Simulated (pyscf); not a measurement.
HO–Ga=PH + hydrogen (H₂) → HP=GaH + water (H₂O), a four-centre exchange (singlet surface; Ga–O, H–H broken, Ga–H, H–O formed). Single points on ωB97X-D3(BJ)/def2-SVP structures (PySCF, gas phase). Energies in eV from the separated reactants.

Small-basis levels: PySCF, no dispersion term, spherical d functions. 

Task: Quick HF/3-21G single points give ΔE‡ = 1.53 eV and ΔE = +1.28 eV. What does ωB97M-D3(BJ)/def2-TZVP give, and how far is the quick result from it?

Result: ωB97M-D3(BJ)/def2-TZVP gives ΔE‡ = 1.18 eV and ΔE = +0.37 eV. HF/3-21G lies 0.35 eV over it in the barrier and 0.91 eV over it in the reaction energy, so on this step it does not hold to within 0.13 eV. ωB97M-D3(BJ)/def2-TZVP has limits of its own. On the product side the descent ends in an adduct with a Ga–O contact, 0.67 eV under the separated species and 1.47 eV under the saddle at ωB97X-D3(BJ)/def2-TZVP. What is counted as broken (Ga–O) persists as a longer contact in the product adduct; parting that adduct is a step of its own. At the saddle there is also a short Ga–H contact that neither side keeps. HP=GaH lies 0.76 eV over its isomer H₂P–Ga [singlet] (electronic energy, ωB97M-D3(BJ)/def2-TZVP). This is the saddle that the search found; another between the same sides may lie lower. In the def2 sets elements up to Kr have no core potential.
